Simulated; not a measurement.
**Appearance energy of a fragment ion: C4H7N → [C3H7]+ + CN + e⁻**

Species: C4H7N (isobutyronitrile) `CC(C)C#N`, singlet; [C3H7]+ `C[CH+]C`, singlet; CN, doublet. 

Shapes, held fixed at every level: PBE0-D4/def2-TZVP. Programs: an electronic-structure code. Electronic energies: no zero-point or thermal term.

```
                level           kind  ΔE (eV) core time (sum over the molecules)
        HF/def2-TZVPP   Hartree–Fock   +11.15                                  –
     SPW92/def2-TZVPP            LDA   +13.13                              6.6 s
    PBE-D4/def2-TZVPP            GGA   +12.55                               12 s
 r2SCAN-D4/def2-TZVPP       meta-GGA   +12.55                               20 s
  B3LYP-D4/def2-TZVPP  global hybrid   +12.71                               17 s
  BHLYP-D4/def2-TZVPP  global hybrid   +12.78                               13 s
r2SCAN0-D4/def2-TZVPP  global hybrid   +12.76                               19 s
    B2PLYP/def2-TZVPP  double hybrid   +12.64                               22 s
```

B2PLYP/def2-TZVPP gives ΔE = +12.64 eV; the levels span +11.15 to +13.13. The median of the levels is +12.67. No measured value is set beside it here. Spin contamination: CN (⟨S²⟩ up to 1.11). Open shells run unrestricted unless RO is named. The onset seen in experiment also holds zero-point changes and kinetic shifts. Core time is wall time times threads, on shared x86 and Arm servers, and rough.

Cost: 27 timed runs behind this (inputs of 2 to 12 atoms) took 0.6 s to 1.7 min of wall time each (median 2 s), on 2 to 4 threads of Intel Xeon Platinum 8488C (where recorded). Among them: PBE-D4/def2-TZVPP single point (3 runs), 1.1 to 1.8 s each; PBE0-D4/def2-TZVP vibrational analysis (3 runs), 6.5 s to 1.7 min each. Each time covers all that its run computed. Some hosts were shared, so the times are rough. The program was a development build.
